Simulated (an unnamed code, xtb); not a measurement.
# Isomers of C2H3F2O+ in order of energy

11 gas-phase structures of C2H3F2O+, found in a search over its isomers (lower ones may exist). Each was relaxed with GFN2-xTB; where two conformers were screened, the lower at r2SCAN-D4/def2-SVP//GFN2-xTB is listed:

A. `[OH2+]/C(F)=C/F`, a singlet
B. `FC1(F)C[OH+]1`, a singlet
C. `F[C@H]1[OH+][C@@H]1F`, a singlet
D. `O[C+](F)CF`, a singlet
E. a singlet given by its coordinates
F. `[OH2+]/C(F)=C\F`, a singlet
G. `[OH2+]C=C(F)F`, a singlet
H. `O[CH+]C(F)F`, a singlet
I. `OC[C+](F)F`, a singlet
J. a singlet given by its coordinates
K. `F[C@@H]1[OH+][C@@H]1F`, a singlet

J (Å):

```yaml
atoms:
  - { symbol: C, position_ang: [1.7242, -0.7681, -0.5769] }
  - { symbol: C, position_ang: [2.7382, -1.4830, 1.4578] }
  - { symbol: F, position_ang: [2.0372, -0.7297, 2.2165] }
  - { symbol: F, position_ang: [3.5772, -2.2022, 2.0769] }
  - { symbol: O, position_ang: [2.6383, -1.5344, 0.2406] }
  - { symbol: H, position_ang: [1.9308, -1.0678, -1.6054] }
  - { symbol: H, position_ang: [0.6883, -0.9986, -0.3147] }
  - { symbol: H, position_ang: [1.8982, 0.3037, -0.4502] }
```

Close contacts (Å): C1–O5 1.45, C2–F3 1.28, C2–F4 1.27, C2–O5 1.22, C1–H6 1.09, C1–H7 1.09, C1–H8 1.09.

E (Å):

```xyz
8

C    -1.1229    0.5710    0.6441
C     1.1873   -0.0049    0.4358
F     1.2228    0.2670    1.7218
F     1.8839    0.8763   -0.2364
O    -0.1956    0.1455   -0.0387
H    -1.0259    0.8643    1.7010
H    -2.1034    0.6554    0.1552
H     1.5086   -1.0411    0.2128
```

Close contacts (Å): C1–O5 1.23, C2–F3 1.31, C2–F4 1.31, C2–O5 1.47, C1–H6 1.10, C1–H7 1.10, C2–H8 1.11.

Estimate their order in r2SCAN-D4/def2-SVP//GFN2-xTB energy at these geometries, lowest first.

Calculated order at r2SCAN-D4/def2-SVP//GFN2-xTB: D (0.0), J (1.6), E (14.5), H (14.5), I (24.6), G (25.7), B (26.1), C (32.3), K (33.5), A (36.0), F (36.1) kcal/mol. Less than 1 kcal/mol parts E and H; G and B; A and F, so the order within those pairs means little.

Energies above the lowest of each column, in kcal/mol; the last columns are at r2SCAN-D4/def2-SVP geometries and were run for some of them only (a dash: not run or not comparable):

| structure | GFN2-xTB | HF/STO-3G | r2SCAN-D4/def2-SVP//GFN2-xTB | r2SCAN-D4/def2-SVP | CCSD(T)/def2-SVP + ΔMP2/def2-TZVPP |
| --- | --- | --- | --- | --- | --- |
| D | 0.0 | 13.3 | 0.0 | 0.0 | 0.0 |
| J | 2.9 | 0.0 | 1.6 | 1.4 | 2.4 |
| E | 20.1 | 18.0 | 14.5 | 13.8 | – |
| H | 17.1 | 29.5 | 14.5 | – | – |
| I | 28.1 | 42.4 | 24.6 | – | – |
| G | 17.9 | 29.2 | 25.7 | – | – |
| B | 20.5 | 23.1 | 26.1 | – | – |
| C | 24.1 | 29.0 | 32.3 | – | – |
| K | 23.4 | 28.7 | 33.5 | – | – |
| A | 23.5 | 34.5 | 36.0 | – | – |
| F | 20.7 | 35.0 | 36.1 | – | – |

CCSD(T)/def2-SVP + ΔMP2/def2-TZVPP puts D lowest of those it was run on; HF/STO-3G picks J. Some further structures that were screened fall inside this span and aren't listed. Flexible structures stand in one conformer each, not always the lowest. Frequencies (r2SCAN-D4/def2-SVP) were run for D, J alone. ΔMP2 is the change of the MP2 energy from the smaller to the larger basis.

Over these structures GFN2-xTB departs from r2SCAN-D4/def2-SVP//GFN2-xTB by 6.2 kcal/mol on average once a common shift is removed. The r2SCAN-D4/def2-SVP//GFN2-xTB energy: about 4.5 s on a shared host (unnamed code, xtb 6.7.1).

Hardware used for the timed runs behind this: one thread of AMD EPYC (Zen 3). The machines were shared, and the unnamed code was a development build.
